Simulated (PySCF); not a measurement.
# C3H4Cl2: a tour of settings

Aim: see how C3H4Cl2 (`C=CC(Cl)Cl`) answers to the choice of functional, basis, grid and SCF options, and what happens with inputs that are wrong on purpose.

Programs: PySCF 2.14.0, with density-fitted response routines of our own. Each step states its level of theory. These are calculated values for one molecule in the gas phase, unless marked as measured. Atoms are numbered from 0 throughout.

### Step 1. Starting geometry

9 atoms, charge 0, multiplicity 1; geometry from: GFN2-xTB.

Bonds of the start (Å): C0–C1 1.32, C1–C2 1.48, C2–Cl3 1.79, C2–Cl4 1.79, C0–H5 1.08, C0–H6 1.08, C1–H7 1.08, C2–H8 1.09.

### Step 2. Shielding tensors: BHandHLYP/3-21G

The job: settings as JSON, then the geometry in Å.

```
{"job": {"kind": "nmr", "xc": "BHandHLYP", "basis": "3-21G", "pop": true, "scf": {"guess": "vsap", "level_shift": 0.2}}, "charge": 0, "multiplicity": 1}
C     -1.402676     0.180973     0.327339
C     -0.334426    -0.423216    -0.160951
C      1.027860     0.162401    -0.094394
Cl     2.115103    -0.922877     0.818186
Cl     1.677041     0.384471    -1.743981
H     -2.378555    -0.267050     0.265056
H     -1.343695     1.144225     0.806236
H     -0.398110    -1.389157    -0.640535
H      1.051018     1.136224     0.397865
```

Method: GIAO BHandHLYP/3-21G NMR shielding, non-relativistic, gas phase.

On the command line:

```bash
$ OMP_NUM_THREADS=1 python probes_run.py task.json out
```

One launch serves the whole session: the jobs run in the order shown.

Output:

```text
final grid: 78608 points
cycle   1  E = -1031.6669809189  dE = -5.641e-01  |g| = 1.030e+00  |ddm| = 3.543e+00
cycle   2  E = -1031.8144390474  dE = -1.475e-01  |g| = 7.472e-01  |ddm| = 1.894e+00
cycle   3  E = -1031.9429013645  dE = -1.285e-01  |g| = 1.283e-01  |ddm| = 5.790e-01
cycle   4  E = -1031.9478094757  dE = -4.908e-03  |g| = 2.357e-02  |ddm| = 1.518e-01
cycle   5  E = -1031.9480347430  dE = -2.253e-04  |g| = 5.520e-03  |ddm| = 3.545e-02
cycle   6  E = -1031.9480497832  dE = -1.504e-05  |g| = 2.185e-03  |ddm| = 1.191e-02
cycle   7  E = -1031.9480523678  dE = -2.585e-06  |g| = 6.985e-04  |ddm| = 4.967e-03
cycle   8  E = -1031.9480527544  dE = -3.867e-07  |g| = 2.431e-04  |ddm| = 2.135e-03
cycle   9  E = -1031.9480528100  dE = -5.559e-08  |g| = 8.396e-05  |ddm| = 7.923e-04
cycle  10  E = -1031.9480528180  dE = -7.985e-09  |g| = 3.212e-05  |ddm| = 3.226e-04
cycle  11  E = -1031.9480528191  dE = -1.050e-09  |g| = 1.125e-05  |ddm| = 1.117e-04
cycle  12  E = -1031.9480528192  dE = -1.316e-10  |g| = 3.724e-06  |ddm| = 4.024e-05
level shift removed, Fock matrix diagonalised once more
converged SCF energy = -1031.9480528192

GIAO shielding tensors (ppm)
atom      isotropic    diamagn.    paramagn.     s11        s22        s33       span
  0 C       99.481     253.122    -153.641      3.754    108.449    186.241    182.488
  1 C       83.169     250.821    -167.652    -22.931    104.106    168.330    191.261
  2 C      138.003     248.359    -110.356    108.156    152.825    153.029     44.873
  3 Cl     731.812    1139.801    -407.989    462.107    694.308   1039.020    576.913
  4 Cl     731.781    1139.799    -408.019    461.771    694.716   1038.855    577.084
  5 H       27.758      29.636      -1.878     25.063     26.923     31.289      6.227
  6 H       27.746      30.413      -2.666     23.992     26.840     32.407      8.415
  7 H       27.319      29.736      -2.417     25.153     26.435     30.369      5.216
  8 H       27.421      30.040      -2.618     23.483     26.850     31.931      8.448
```

Wall time 6.5 s (1 thread of Arm Neoverse V1, shared host); peak memory 0.42 GiB.

Shifts follow as δ = σ(reference) − σ, with reference shieldings (ppm) from runs at the same level and on the same kind of geometry: ¹H TMS 33.50, ¹³C TMS 209.3. The references are single molecules in the gas phase. Atoms listed in one row are averaged.

| atoms | environment | σ (ppm) | δ (ppm) |
| --- | --- | --- | --- |
| C1 | alkene CH | 83.2 | 126.1 |
| C0 | terminal =CH2 carbon | 99.5 | 109.8 |
| C2 | allylic sp3 CH bonded to 2 Cl | 138.0 | 71.3 |
| H7 | hydrogen on an alkene CH | 27.32 | 6.18 |
| H8 | hydrogen on an allylic sp3 CH bonded to 2 Cl | 27.42 | 6.08 |
| H6 | hydrogen on a terminal =CH2 carbon | 27.75 | 5.76 |
| H5 | hydrogen on a terminal =CH2 carbon | 27.76 | 5.74 |
| Cl3, Cl4 | chlorine bonded to C | 732 | – |

Charges from the same density, by scheme (e):

| atoms | Mulliken | IAO | Hirshfeld | ESP fit |
| --- | --- | --- | --- | --- |
| C0 | -0.37 | -0.27 | -0.06 | -0.35 |
| C1 | -0.12 | -0.14 | -0.05 | -0.13 |
| C2 | -0.73 | -0.13 | 0.07 | -0.16 |
| Cl3, Cl4 | 0.10 | -0.07 | -0.09 | -0.11 |

Mayer bond orders: C0–C1 1.89, C1–C2 0.87, C2–Cl3 0.92, C2–Cl4 0.92.

The fields below are evaluated on a grid from the run's orbitals.

Frontier orbitals at BHandHLYP/3-21G, with the share of their density that lies nearest to each atom:

| orbital | energy (eV) | lies on |
| --- | --- | --- |
| HOMO | -9.26 | C0, C1 about 32 % each; Cl3, Cl4 about 12 % each |
| LUMO | 0.63 | C0 29 %; C1 23 %; C2 12 % |

ELF in a plane through or near 7 of the atoms.

Ten even steps from ' ' (0.00) to '@' (1.00):
```
                                                        
                                                        
                                                        
                          ::--::..                      
                        ==@@@@@@##                      
                        **@@@@@@%%..                    
                        ++@@@@@@%%    ..==++--          
                    ....--%%@@%%++....##@@@@@@--        
                ..--==++++==::::**==**@@@@@@@@**..      
                ::**++++%%**..==%%----@@@@@@@@**..      
                ::**--====##++****====##%%%%**::        
                ::******##--..::++%%%%##==::..          
                ..##@@@@@@==  ::%%@@@@@@**..            
                ..##@@@@@@++  ..%%@@@@@@%%..            
                  **@@@@@@--    ++@@@@@@##..            
                  ..==++==      ..****==..              
                                                        
                                                        
                                                        
                                                        
```
The map spans 10.0 Å across and 8.3 Å up, centred on the molecule. Atoms in the plane (x, y in Å): C0 (1.4, -0.1), C1 (0.3, 0.5), C2 (-1.0, -0.2), H5 (2.4, 0.4), H6 (1.5, -1.2), H7 (0.2, 1.6), H8 (-0.9, -1.3).

log10 of the density (e/Å³) in the same plane.

Ten even steps from '0' (-4.0) to '9' (1.6):
```
0000000000000000000000000000
0000000000000000000000000000
0000000000000111100000000000
0000000000012333211000000000
0000001111233444432100000000
0000122333345666543222100000
0001233444445777644443321000
0002344455556777655555432000
0012344556666787766776532100
0012345566777787787776532100
0012344567897777799765432000
0002344556777656677664421000
0001233456777555677654321000
0000122345676544566553210000
0000001234555434455442100000
0000000123333322333321000000
0000000001222111111110000000
0000000000000000000000000000
0000000000000000000000000000
0000000000000000000000000000
```
The map spans 10.0 Å across and 8.3 Å up, centred on the molecule. Atoms in the plane (x, y in Å): C0 (1.4, -0.1), C1 (0.3, 0.5), C2 (-1.0, -0.2), H5 (2.4, 0.4), H6 (1.5, -1.2), H7 (0.2, 1.6), H8 (-0.9, -1.3).

On the surface of density 0.002 e/bohr³ the electrostatic potential runs from -0.75 V near Cl4 to 1.62 V near H8.

### Step 3. Spin-spin couplings: BHandHLYP/3-21G

Settings changed since step 2:

```diff
@@ -1,2 +1,2 @@
-{"job": {"kind": "nmr", "xc": "BHandHLYP", "basis": "3-21G", "pop": true, "scf": {"guess": "vsap", "level_shift": 0.2}}, "charge": 0, "multiplicity": 1}
+{"job": {"kind": "j", "xc": "BHandHLYP", "basis": "3-21G"}, "charge": 0, "multiplicity": 1}
 C     -1.402676     0.180973     0.327339
```

Level: BHandHLYP/3-21G indirect spin-spin coupling, non-relativistic, gas phase.

Output:

```text
coarse grid: 8992 points
cycle   1  E = -1031.8372928456  dE =  7.353e-02  |g| = 4.506e-01  |ddm| = 2.984e+00
cycle   2  E = -1031.8355977168  dE =  1.695e-03  |g| = 5.262e-01  |ddm| = 1.303e+00
cycle   3  E = -1031.9038010722  dE = -6.820e-02  |g| = 3.100e-02  |ddm| = 5.816e-01
cycle   4  E = -1031.9039459993  dE = -1.449e-04  |g| = 2.659e-02  |ddm| = 6.439e-02
cycle   5  E = -1031.9041249751  dE = -1.790e-04  |g| = 3.265e-03  |ddm| = 2.871e-02
cycle   6  E = -1031.9041281889  dE = -3.214e-06  |g| = 9.736e-04  |ddm| = 5.767e-03
final grid: 78608 points
cycle   7  E = -1031.9480521373  dE = -4.180e-06  |g| = 1.542e-03  |ddm| = 7.926e-03
cycle   8  E = -1031.9480524160  dE = -2.787e-07  |g| = 1.247e-03  |ddm| = 3.446e-03
cycle   9  E = -1031.9480528071  dE = -3.911e-07  |g| = 2.000e-04  |ddm| = 1.683e-03
cycle  10  E = -1031.9480528179  dE = -1.073e-08  |g| = 6.621e-05  |ddm| = 3.213e-04
cycle  11  E = -1031.9480528191  dE = -1.208e-09  |g| = 2.423e-05  |ddm| = 9.727e-05
cycle  12  E = -1031.9480528192  dE = -1.558e-10  |g| = 3.128e-06  |ddm| = 2.637e-05
converged SCF energy = -1031.9480528192

Indirect spin-spin couplings (Hz)
  i      j    bonds     total        FC       PSO       DSO        SD
  0 C    1 C    1     72.970    75.984    -7.218     0.177     4.026
  0 C    2 C    2     -3.668    -3.622    -0.038     0.004    -0.012
  0 C    5 H    1    128.750   127.928     0.194     0.676    -0.048
  0 C    6 H    1    125.666   124.784     0.221     0.728    -0.067
  0 C    7 H    2     -9.676    -7.878    -1.216    -0.473    -0.109
  0 C    8 H    3      3.479     3.617    -0.224     0.102    -0.015
  1 C    2 C    1     43.900    44.319    -1.227     0.310     0.497
  1 C    5 H    2     -9.431    -7.504    -1.361    -0.442    -0.123
  1 C    6 H    2    -11.693    -9.715    -1.442    -0.424    -0.112
  1 C    7 H    1    134.505   133.222     0.289     1.097    -0.103
  1 C    8 H    2     -3.292    -3.031    -0.247    -0.005    -0.009
  2 C    5 H    3     13.602    13.811     0.137    -0.369     0.023
  2 C    6 H    3      8.433     8.270    -0.020     0.174     0.009
  2 C    7 H    2     -2.004    -2.038    -0.060     0.025     0.070
  2 C    8 H    1    139.809   138.307     0.157     1.353    -0.008
  5 H    6 H    2     -7.132    -5.807     1.473    -3.281     0.483
  5 H    7 H    3     10.544    11.188    -0.110    -0.475    -0.058
  5 H    8 H    4     -1.396    -0.492     0.533    -1.466     0.029
  6 H    7 H    3     13.741    15.662     0.620    -3.070     0.529
  6 H    8 H    4      0.751    -0.561    -0.671     1.917     0.067
  7 H    8 H    3      6.741     8.351     1.017    -2.570    -0.056
```

It took 6.8 s on 1 thread of Arm Neoverse V1, shared host; peak memory 0.45 GiB.

This basis has no tight s functions, so the Fermi-contact terms are rough.

A choice of the couplings up to four bonds, sorted by the number of bonds; isotopes 13C, 1H:

| pair | bonds | J (Hz) | Fermi contact (Hz) | dihedral (°) |
| --- | --- | --- | --- | --- |
| C2–H8 | 1 | 139.8 | 138.3 | – |
| C1–H7 | 1 | 134.5 | 133.2 | – |
| C0–H5 | 1 | 128.8 | 127.9 | – |
| C0–H6 | 1 | 125.7 | 124.8 | – |
| C0–C1 | 1 | 73.0 | 76.0 | – |
| C1–C2 | 1 | 43.9 | 44.3 | – |
| C1–H6 | 2 | -11.7 | -9.7 | – |
| C0–H7 | 2 | -9.7 | -7.9 | – |
| C1–H5 | 2 | -9.4 | -7.5 | – |
| H5–H6 | 2 | -7.1 | -5.8 | – |
| C0–C2 | 2 | -3.7 | -3.6 | – |
| C1–H8 | 2 | -3.3 | -3.0 | – |
| C2–H7 | 2 | -2.0 | -2.0 | – |
| H6–H7 | 3 | 13.7 | 15.7 | -180 |
| C2–H5 | 3 | 13.6 | 13.8 | 180 |
| H5–H7 | 3 | 10.5 | 11.2 | 0 |
| C2–H6 | 3 | 8.4 | 8.3 | 0 |
| H7–H8 | 3 | 6.7 | 8.4 | -180 |
| C0–H8 | 3 | 3.5 | 3.6 | 0 |
| H5–H8 | 4 | -1.4 | -0.5 | – |

The response was solved for the nuclei of C, H alone, so couplings that need other nuclei can be missing.

Quadrupole couplings from the field gradients of the same density:

| atom | isotope | eQq/h (MHz) | η |
| --- | --- | --- | --- |
| Cl3 | 35Cl | -72.4 | 0.01 |
| Cl4 | 35Cl | -72.4 | 0.01 |

Joined with the shifts from before (BHandHLYP/3-21G, unscaled), the couplings predict the line list below for 300 MHz. Couplings to quadrupolar nuclei are left out.

¹H NMR δ 6.18 (m, 1H), 6.08 (dd, J = 6.7, 1.4 Hz, 1H), 5.76 (m, 1H), 5.74 (m, 1H).

(Part 1 of 2 ends here.)
